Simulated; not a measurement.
Born–Oppenheimer molecular dynamics of BH₄NO (7 atoms, charge 0, multiplicity 1). It starts from a relaxed structure.

The calculation used RKS B3LYP/cc-pVDZ.

```
ensemble                      : NVE (velocity Verlet)
time step                     : 1 fs
steps asked                   : 166
starting velocities drawn for : 300 K
masses                        : H 2.014 u
seed                          : 354318
```

Frames 2 fs apart, positions in Å.

Velocities at 80 fs (Å/ps):

```
B 4.16 -1.16 0.88
N -6.68 1.51 -0.61
H 12.09 7.43 -0.88
H 7.18 -13.64 5.90
O 1.77 0.51 -1.45
H -4.77 0.89 -4.17
H -4.39 -3.01 10.23
```

```xyz
7
Properties=species:S:1:pos:R:3 time_fs=80 energy_less_start_eV=0.078 T=182
B 0.086 -0.214 0.152
N -0.028 0.087 1.512
H -0.896 0.079 1.999
H 0.833 0.005 2.092
O 1.362 -0.322 -0.375
H 1.301 -0.309 -1.323
H -0.913 -0.332 -0.544
7
Properties=species:S:1:pos:R:3 time_fs=82 energy_less_start_eV=0.131 T=105
B 0.094 -0.216 0.153
N -0.038 0.089 1.511
H -0.880 0.093 2.003
H 0.836 -0.019 2.099
O 1.365 -0.321 -0.378
H 1.293 -0.308 -1.338
H -0.920 -0.337 -0.522
7
Properties=species:S:1:pos:R:3 time_fs=84 energy_less_start_eV=0.096 T=155
B 0.101 -0.218 0.154
N -0.040 0.090 1.510
H -0.891 0.106 2.025
H 0.810 -0.036 2.094
O 1.367 -0.320 -0.380
H 1.289 -0.312 -1.356
H -0.921 -0.341 -0.500
7
Properties=species:S:1:pos:R:3 time_fs=86 energy_less_start_eV=0.108 T=136
B 0.105 -0.219 0.153
N -0.037 0.090 1.511
H -0.915 0.118 2.051
H 0.769 -0.046 2.083
O 1.369 -0.318 -0.384
H 1.290 -0.318 -1.362
H -0.918 -0.343 -0.479
7
Properties=species:S:1:pos:R:3 time_fs=88 energy_less_start_eV=0.163 T=56
B 0.107 -0.219 0.153
N -0.036 0.090 1.513
H -0.927 0.128 2.065
H 0.741 -0.052 2.086
O 1.370 -0.317 -0.390
H 1.295 -0.328 -1.355
H -0.913 -0.344 -0.465
7
Properties=species:S:1:pos:R:3 time_fs=90 energy_less_start_eV=0.117 T=122
B 0.108 -0.218 0.153
N -0.040 0.089 1.515
H -0.917 0.133 2.058
H 0.742 -0.057 2.114
O 1.371 -0.315 -0.397
H 1.304 -0.341 -1.345
H -0.910 -0.345 -0.459
7
Properties=species:S:1:pos:R:3 time_fs=92 energy_less_start_eV=0.101 T=147
B 0.107 -0.216 0.155
N -0.046 0.088 1.518
H -0.896 0.136 2.036
H 0.758 -0.058 2.154
O 1.371 -0.314 -0.401
H 1.314 -0.358 -1.349
H -0.909 -0.346 -0.464
7
Properties=species:S:1:pos:R:3 time_fs=94 energy_less_start_eV=0.130 T=106
B 0.106 -0.214 0.157
N -0.048 0.086 1.522
H -0.890 0.137 2.014
H 0.766 -0.052 2.185
O 1.370 -0.312 -0.404
H 1.325 -0.378 -1.366
H -0.912 -0.345 -0.478
7
Properties=species:S:1:pos:R:3 time_fs=96 energy_less_start_eV=0.077 T=185
B 0.104 -0.211 0.158
N -0.040 0.082 1.528
H -0.913 0.138 2.002
H 0.753 -0.038 2.196
O 1.368 -0.310 -0.406
H 1.335 -0.399 -1.381
H -0.915 -0.343 -0.496
7
Properties=species:S:1:pos:R:3 time_fs=98 energy_less_start_eV=0.057 T=214
B 0.102 -0.207 0.159
N -0.028 0.077 1.535
H -0.951 0.137 1.993
H 0.726 -0.016 2.193
O 1.365 -0.308 -0.409
H 1.345 -0.421 -1.382
H -0.914 -0.339 -0.516
7
Properties=species:S:1:pos:R:3 time_fs=100 energy_less_start_eV=0.107 T=141
B 0.100 -0.204 0.159
N -0.018 0.071 1.542
H -0.975 0.134 1.977
H 0.707 0.008 2.193
O 1.362 -0.306 -0.412
H 1.351 -0.443 -1.367
H -0.908 -0.332 -0.532
7
Properties=species:S:1:pos:R:3 time_fs=102 energy_less_start_eV=0.075 T=188
B 0.099 -0.200 0.158
N -0.016 0.066 1.546
H -0.970 0.129 1.948
H 0.714 0.032 2.214
O 1.359 -0.304 -0.415
H 1.355 -0.465 -1.351
H -0.898 -0.323 -0.542
```

Of the whole run (166 fs, mean temperature of the second half 147 K): The conserved energy stayed within 0.79 meV per atom of its start (net change 0.6 meV per atom), so the integration is sound. Over the second half the temperature averaged 0.49 of the 300 K drawn at the start: a run that starts near a minimum puts about half its kinetic energy into the potential. A run of 0.17 ps of so small a system gives no equilibrium averages.

Run time: 94 s on 2 threads of AMD EPYC 7B13 (Zen 3), on a shared host, peak memory 0.12 GiB.
